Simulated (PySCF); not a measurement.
# SiH3 (silyl radical): UCCSD(T)/6-31G

Aim: the vertical doublet–quartet gap of SiH3 (silyl radical) at UCCSD(T)/6-31G, from 2 runs. The job is set up through a Python script.

Program for the calculation: PySCF 2.14.0.

9 further runs of the same task are left out: 2 that didn't finish, 7 set aside as unsound or not needed.

## 1. The molecule

SiH3 has 4 atoms, charge 0, and is taken as a doublet. As SMILES, `[SiH3]`. The coordinates come from a PBE0-D4/def2-TZVP relaxation.

Bond lengths: Si1–H2 1.486 Å, Si1–H3 1.486 Å, Si1–H4 1.486 Å. Angles: H2–Si1–H3 111.2°, H2–Si1–H4 111.2°, H3–Si1–H4 111.2°.

## 2. The energy at UCCSD(T)/6-31G

calc.py reads:

```python
from pyscf import gto, cc

mol = gto.M(
    atom='''
Si   0.293780  -0.026900  -0.164030
H    0.559150   0.665300   1.123900
H   -0.224040  -1.401650   0.060130
H   -0.628890   0.763250  -1.019990
''',
    verbose=3,
    charge=0,
    basis='6-31g',
    max_memory=1860,
    spin=1,
)

hf = mol.UHF()
hf.conv_tol = 1e-10
hf.kernel()
if not hf.converged:
    hf = hf.newton().run(hf.mo_coeff, hf.mo_occ)

mycc = cc.CCSD(hf, frozen=5)
mycc.kernel()
e_t = mycc.ccsd_t()
e_final = mycc.e_tot + e_t
print('E(%s) = %.9f' % ('CCSD(T)', e_final))
```

Launch:

```sh
OMP_NUM_THREADS=1 python calc.py
```

Standard output:

```text
converged SCF energy = -290.566864313827  <S^2> = 0.75517102  2S+1 = 2.0051644
E(UCCSD) = -290.6352306028967  E_corr = -0.06836628906978953
UCCSD(T) correction = -0.000722142226119277
E(CCSD(T)) = -290.635952745
```

It took 1 s on 1 thread of Arm Neoverse V1, shared host; peak memory 0.12 GiB.

## 3. The quartet

mol.xyz reads:

```xyz
4
H3Si
Si     0.293780    -0.026900    -0.164030
H      0.559150     0.665300     1.123900
H     -0.224040    -1.401650     0.060130
H     -0.628890     0.763250    -1.019990
```

run.py reads:

```python
from pyscf import gto, cc

mol = gto.M(
    atom='mol.xyz',
    max_memory=1860,
    basis='6-31g',
    spin=3,
    verbose=4,
)

myscf = mol.UHF()
myscf.conv_tol = 1e-10
myscf.kernel()
if not myscf.converged:
    myscf = myscf.newton().run(myscf.mo_coeff, myscf.mo_occ)

mycc = cc.CCSD(myscf, frozen=5)
mycc.kernel()
e_t = mycc.ccsd_t()
energy = mycc.e_tot + e_t
print(f'total energy: {energy:.8f} hartree')
```

Launch:

```sh
OMP_NUM_THREADS=1 python run.py
```

Standard output:

```text
PySCF version 2.14.0

[INPUT] num. atoms = 4
[INPUT] num. electrons = 17
[INPUT] charge = 0
[INPUT] spin (= nelec alpha-beta = 2S) = 3
[INPUT] symmetry False subgroup None
[INPUT] Mole.unit = angstrom
[INPUT] Symbol           X                Y                Z      unit          X                Y                Z       unit  Magmom
[INPUT]  1 Si     0.293780000000  -0.026900000000  -0.164030000000 AA    0.555163740875  -0.050833632751  -0.309971776212 Bohr   0.0
[INPUT]  2 H      0.559150000000   0.665300000000   1.123900000000 AA    1.056640362551   1.257234790673   2.123863191399 Bohr   0.0
[INPUT]  3 H     -0.224040000000  -1.401650000000   0.060130000000 AA   -0.423374240948  -2.648734622497   0.113629231870 Bohr   0.0
[INPUT]  4 H     -0.628890000000   0.763250000000  -1.019990000000 AA   -1.188429862478   1.442333464574  -1.927501749795 Bohr   0.0

nuclear repulsion = 15.6032960131085
number of shells = 13
number of NR pGTOs = 58
number of NR cGTOs = 19
basis = 6-31g
ecp = {}

******** <class 'pyscf.scf.uhf.UHF'> ********
method = UHF
initial guess = minao
damping factor = 0
level_shift factor = 0
DIIS = <class 'pyscf.scf.diis.CDIIS'>
diis_start_cycle = 1
diis_space = 8
diis_damp = 0
SCF conv_tol = 1e-10
SCF conv_tol_grad = None
SCF max_cycles = 50
direct_scf = True
direct_scf_tol = 1e-13
number electrons alpha = 10  beta = 7
Set gradient conv threshold to 1e-05
init E= -290.239369364497

[... the frontier-level lines of each cycle are left out ...]



cycle= 1 E= -290.176702841956  delta_E= 0.0627  |g|= 0.182  |ddm|= 4.67


cycle= 2 E= -290.222034762379  delta_E= -0.0453  |g|= 0.0586  |ddm|= 1.14


cycle= 3 E= -290.230190935646  delta_E= -0.00816  |g|= 0.0313  |ddm|= 0.547


cycle= 4 E= -290.235189273067  delta_E= -0.005  |g|= 0.0217  |ddm|= 0.599


cycle= 5 E= -290.239147855004  delta_E= -0.00396  |g|= 0.017  |ddm|= 0.635
cycle= 6 E= -290.243194212763  delta_E= -0.00405  |g|= 0.00935  |ddm|= 0.951
cycle= 7 E= -290.24405970189  delta_E= -0.000865  |g|= 0.00532  |ddm|= 0.345
cycle= 8 E= -290.244329872673  delta_E= -0.00027  |g|= 0.00319  |ddm|= 0.245
cycle= 9 E= -290.244387540618  delta_E= -5.77e-05  |g|= 0.00256  |ddm|= 0.0982
cycle= 10 E= -290.244458125762  delta_E= -7.06e-05  |g|= 0.000641  |ddm|= 0.129
cycle= 11 E= -290.244460008081  delta_E= -1.88e-06  |g|= 0.000334  |ddm|= 0.0157
cycle= 12 E= -290.244460813514  delta_E= -8.05e-07  |g|= 0.000121  |ddm|= 0.0118
cycle= 13 E= -290.244460885785  delta_E= -7.23e-08  |g|= 5.95e-05  |ddm|= 0.00242
cycle= 14 E= -290.244460907592  delta_E= -2.18e-08  |g|= 2.75e-05  |ddm|= 0.00122
cycle= 15 E= -290.244460914117  delta_E= -6.53e-09  |g|= 1.46e-05  |ddm|= 0.000858
cycle= 16 E= -290.244460916896  delta_E= -2.78e-09  |g|= 8.03e-06  |ddm|= 0.000912
cycle= 17 E= -290.244460917844  delta_E= -9.48e-10  |g|= 4.21e-06  |ddm|= 0.000515
cycle= 18 E= -290.244460918101  delta_E= -2.57e-10  |g|= 2.08e-06  |ddm|= 0.000273
cycle= 19 E= -290.244460918158  delta_E= -5.64e-11  |g|= 5.98e-07  |ddm|= 0.000165
Extra cycle  E= -290.244460918159  delta_E= -1.36e-12  |g|= 4.03e-07  |ddm|= 8.15e-06
converged SCF energy = -290.244460918159  <S^2> = 3.7550079  2S+1 = 4.0025032

******** <class 'pyscf.cc.uccsd.UCCSD'> ********
CC2 = 0
CCSD nocc = (np.int64(5), np.int64(2)), nmo = (14, 14)
frozen orbitals 5
max_cycle = 50
direct = 0
conv_tol = 1e-07
conv_tol_normt = 1e-06
diis_space = 6
diis_start_cycle = 0
diis_start_energy_diff = 1e+09
Init t2, MP2 energy = -0.0398182525243817
Init E_corr(UCCSD) = -0.0398182525247498
cycle = 1  E_corr(UCCSD) = -0.0512453793442066  dE = -0.0114271268  norm(t1,t2) = 0.0535482
cycle = 2  E_corr(UCCSD) = -0.0552312618983626  dE = -0.00398588255  norm(t1,t2) = 0.0270969
cycle = 3  E_corr(UCCSD) = -0.0586843006994019  dE = -0.0034530388  norm(t1,t2) = 0.0166702
cycle = 4  E_corr(UCCSD) = -0.0586982605604304  dE = -1.3959861e-05  norm(t1,t2) = 0.00739249
cycle = 5  E_corr(UCCSD) = -0.05887753475376  dE = -0.000179274193  norm(t1,t2) = 0.00439711
cycle = 6  E_corr(UCCSD) = -0.0588561662265656  dE = 2.13685272e-05  norm(t1,t2) = 0.00351086
cycle = 7  E_corr(UCCSD) = -0.0590308318583976  dE = -0.000174665632  norm(t1,t2) = 0.00261317
cycle = 8  E_corr(UCCSD) = -0.0590284678438284  dE = 2.36401457e-06  norm(t1,t2) = 0.00188829
cycle = 9  E_corr(UCCSD) = -0.0590503400863944  dE = -2.18722426e-05  norm(t1,t2) = 0.00136818
cycle = 10  E_corr(UCCSD) = -0.0591001780933236  dE = -4.98380069e-05  norm(t1,t2) = 0.000874137
cycle = 11  E_corr(UCCSD) = -0.0591331855255561  dE = -3.30074322e-05  norm(t1,t2) = 0.000400235
cycle = 12  E_corr(UCCSD) = -0.0591319019643658  dE = 1.28356119e-06  norm(t1,t2) = 0.00021318
cycle = 13  E_corr(UCCSD) = -0.0591278572891894  dE = 4.04467518e-06  norm(t1,t2) = 8.57164e-05
cycle = 14  E_corr(UCCSD) = -0.0591271547655223  dE = 7.02523667e-07  norm(t1,t2) = 5.27347e-05
cycle = 15  E_corr(UCCSD) = -0.0591286248356043  dE = -1.47007008e-06  norm(t1,t2) = 3.51457e-05
cycle = 16  E_corr(UCCSD) = -0.0591289274531069  dE = -3.02617503e-07  norm(t1,t2) = 2.21507e-05
cycle = 17  E_corr(UCCSD) = -0.0591287085081231  dE = 2.18944984e-07  norm(t1,t2) = 1.40979e-05
cycle = 18  E_corr(UCCSD) = -0.059128706800092  dE = 1.70803117e-09  norm(t1,t2) = 1.17696e-05
cycle = 19  E_corr(UCCSD) = -0.0591292353970089  dE = -5.28596917e-07  norm(t1,t2) = 9.34878e-06
cycle = 20  E_corr(UCCSD) = -0.0591294603033475  dE = -2.24906339e-07  norm(t1,t2) = 5.10437e-06
cycle = 21  E_corr(UCCSD) = -0.0591295092889196  dE = -4.89855721e-08  norm(t1,t2) = 3.56819e-06
cycle = 22  E_corr(UCCSD) = -0.0591295100715879  dE = -7.82668298e-10  norm(t1,t2) = 2.47753e-06
cycle = 23  E_corr(UCCSD) = -0.0591295353534596  dE = -2.52818717e-08  norm(t1,t2) = 1.26174e-06
cycle = 24  E_corr(UCCSD) = -0.0591295482276092  dE = -1.28741496e-08  norm(t1,t2) = 7.12776e-07
UCCSD converged
E(UCCSD) = -290.3035904663867  E_corr = -0.05912954822760917
UCCSD(T) correction = -0.00101632964834816
total energy: -290.30460680 hartree
```

Wall time 1.2 s (1 thread of Arm Neoverse V1, shared host); peak memory 0.12 GiB.

## 4. What came out

Level: UCCSD(T)/6-31G, 5 core orbitals frozen.

| quantity | value |
| --- | --- |
| doublet: total energy | -290.63595 Eh |
| doublet: dipole moment (Hartree–Fock density) | 0.26 D |
| doublet: HOMO energy (Hartree–Fock orbitals) (highest over α and β) | -9.08 eV |
| doublet: LUMO energy (Hartree–Fock orbitals) (lowest over α and β) | 1.00 eV |
| doublet: correlation energy (5 core orbitals frozen) | -69.1 mEh |
| doublet: (T) correction | -0.72 mEh |
| doublet: ⟨S²⟩ of the reference determinant | 0.755 |
| doublet: T1 diagnostic | 0.008 |
| quartet: total energy | -290.30461 Eh |
| quartet: dipole moment (Hartree–Fock density) | 1.88 D |
| quartet: HOMO energy (Hartree–Fock orbitals) (highest over α and β) | -3.69 eV |
| quartet: LUMO energy (Hartree–Fock orbitals) (lowest over α and β) | -2.85 eV |
| quartet: correlation energy (5 core orbitals frozen) | -60.1 mEh |
| quartet: (T) correction | -1.02 mEh |
| quartet: ⟨S²⟩ of the reference determinant | 3.755 |
| quartet: T1 diagnostic | 0.027 |
| vertical energy of the quartet above the doublet | 9.016 eV |

**Reading.** At this shape the quartet lies 9.02 eV (870 kJ/mol) above the doublet. Mulliken charges (doublet) of the mean-field density run from -0.17 on H2 to +0.51 on Si1. The triples (doublet) make up 1.0 % of the correlation energy. Mulliken charges (quartet) of the mean-field density run from -0.05 on H3 to +0.06 on H2. The triples (quartet) make up 1.7 % of the correlation energy.
